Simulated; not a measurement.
Born–Oppenheimer molecular dynamics of C₂H₇Si (10 atoms, charge 0, multiplicity 2). It starts from a rough guess of a transition structure, not a stationary point.

The calculation used UKS PBE/6-31G.

```json
{"ensemble": "NVE (velocity Verlet)", "time step": "0.5 fs", "steps asked": "150", "starting velocities drawn for": "1000 K", "seed": "715975"}
```

Frames 2.5 fs apart, positions in Å.

Velocities at 0 fs (Å/ps):

```
H -25.76 -9.96 -22.57
C -0.76 6.68 -0.88
C 4.11 2.07 -4.75
Si -3.76 -1.60 1.60
H -24.21 -36.89 23.06
H 24.17 59.59 -30.39
H -3.07 -36.22 -13.73
H 30.22 -13.78 11.37
H 58.87 0.99 50.85
H 4.54 -23.46 3.92
```

```xyz
10
Properties=species:S:1:pos:R:3 time_fs=0 energy_less_start_eV=0.000 T=1000
H 0.010 0.088 0.379
C 0.398 1.204 -0.354
C 0.350 1.167 -1.660
Si -0.463 -1.463 1.319
H 0.719 2.030 0.253
H 0.011 0.294 -2.197
H 0.640 2.009 -2.279
H -0.231 -1.131 2.715
H -1.864 -1.706 1.008
H 0.431 -2.492 0.816
10
Properties=species:S:1:pos:R:3 time_fs=2.5 energy_less_start_eV=0.269 T=746
H -0.034 0.117 0.291
C 0.394 1.214 -0.352
C 0.361 1.173 -1.673
Si -0.471 -1.466 1.323
H 0.670 1.968 0.334
H 0.055 0.399 -2.292
H 0.644 1.950 -2.328
H -0.152 -1.162 2.767
H -1.781 -1.718 1.125
H 0.454 -2.567 0.819
10
Properties=species:S:1:pos:R:3 time_fs=5 energy_less_start_eV=-0.260 T=1249
H -0.030 0.255 0.145
C 0.383 1.210 -0.345
C 0.373 1.183 -1.685
Si -0.472 -1.469 1.328
H 0.647 1.964 0.442
H 0.054 0.386 -2.410
H 0.683 1.983 -2.396
H -0.075 -1.191 2.825
H -1.891 -1.773 1.213
H 0.469 -2.641 0.824
10
Properties=species:S:1:pos:R:3 time_fs=7.5 energy_less_start_eV=0.424 T=600
H -0.021 0.398 0.009
C 0.370 1.203 -0.337
C 0.387 1.198 -1.706
Si -0.468 -1.473 1.335
H 0.627 1.956 0.486
H 0.047 0.351 -2.450
H 0.734 2.042 -2.412
H -0.013 -1.224 2.842
H -2.070 -1.847 1.294
H 0.447 -2.679 0.841
10
Properties=species:S:1:pos:R:3 time_fs=10 energy_less_start_eV=-0.097 T=1091
H -0.128 0.287 0.011
C 0.365 1.216 -0.343
C 0.403 1.217 -1.734
Si -0.466 -1.479 1.343
H 0.609 1.924 0.435
H 0.058 0.365 -2.373
H 0.775 2.066 -2.348
H 0.029 -1.257 2.809
H -2.170 -1.908 1.377
H 0.387 -2.678 0.866
10
Properties=species:S:1:pos:R:3 time_fs=12.5 energy_less_start_eV=0.252 T=762
H -0.242 0.146 0.061
C 0.357 1.225 -0.365
C 0.420 1.240 -1.755
Si -0.467 -1.488 1.354
H 0.611 1.929 0.371
H 0.072 0.393 -2.252
H 0.816 2.082 -2.259
H 0.054 -1.284 2.748
H -2.144 -1.939 1.456
H 0.311 -2.665 0.884
10
Properties=species:S:1:pos:R:3 time_fs=15 energy_less_start_eV=0.055 T=949
H -0.271 0.137 0.092
C 0.339 1.218 -0.402
C 0.439 1.267 -1.756
Si -0.474 -1.499 1.365
H 0.639 1.992 0.349
H 0.059 0.356 -2.197
H 0.883 2.142 -2.217
H 0.081 -1.291 2.705
H -2.001 -1.937 1.528
H 0.248 -2.677 0.878
10
Properties=species:S:1:pos:R:3 time_fs=17.5 energy_less_start_eV=-0.113 T=1111
H -0.210 0.265 0.086
C 0.316 1.204 -0.435
C 0.458 1.293 -1.744
Si -0.483 -1.510 1.376
H 0.659 2.028 0.303
H 0.049 0.324 -2.217
H 0.951 2.198 -2.217
H 0.124 -1.273 2.710
H -1.814 -1.916 1.594
H 0.214 -2.727 0.836
10
Properties=species:S:1:pos:R:3 time_fs=20 energy_less_start_eV=0.136 T=872
H -0.109 0.458 0.050
C 0.292 1.194 -0.454
C 0.475 1.313 -1.738
Si -0.490 -1.522 1.386
H 0.651 1.998 0.206
H 0.085 0.390 -2.276
H 0.984 2.183 -2.221
H 0.184 -1.232 2.741
H -1.756 -1.920 1.675
H 0.194 -2.784 0.775
10
Properties=species:S:1:pos:R:3 time_fs=22.5 energy_less_start_eV=-0.317 T=1303
H -0.125 0.441 0.121
C 0.279 1.207 -0.468
C 0.491 1.327 -1.744
Si -0.490 -1.534 1.396
H 0.643 1.975 0.121
H 0.157 0.530 -2.370
H 0.991 2.127 -2.222
H 0.244 -1.185 2.752
H -1.887 -1.966 1.789
H 0.170 -2.807 0.718
10
Properties=species:S:1:pos:R:3 time_fs=25 energy_less_start_eV=-0.063 T=1063
H -0.211 0.310 0.222
C 0.270 1.229 -0.478
C 0.504 1.333 -1.760
Si -0.488 -1.548 1.408
H 0.672 2.045 0.126
H 0.218 0.639 -2.522
H 1.026 2.129 -2.241
H 0.291 -1.143 2.718
H -2.041 -2.010 1.900
H 0.134 -2.783 0.679
10
Properties=species:S:1:pos:R:3 time_fs=27.5 energy_less_start_eV=0.283 T=732
H -0.255 0.276 0.213
C 0.259 1.246 -0.472
C 0.517 1.335 -1.785
Si -0.489 -1.565 1.422
H 0.694 2.120 0.171
H 0.253 0.690 -2.688
H 1.090 2.197 -2.252
H 0.323 -1.115 2.643
H -2.102 -2.023 1.979
H 0.092 -2.729 0.657
```

Of the whole run (75 fs, mean temperature of the second half 1115 K): The conserved energy stayed within 1.1 meV per atom of its start (net change -0.052 meV per atom), so the integration is sound. A run of 0.075 ps of so small a system gives no equilibrium averages. Limits of this set-up: no polarisation functions.

The run took 5.2 min on 1 thread of Intel(R) Xeon(R) CPU @ 2.80GHz (Skylake/Cascade Lake), with other jobs on the host, peak memory 0.13 GiB.
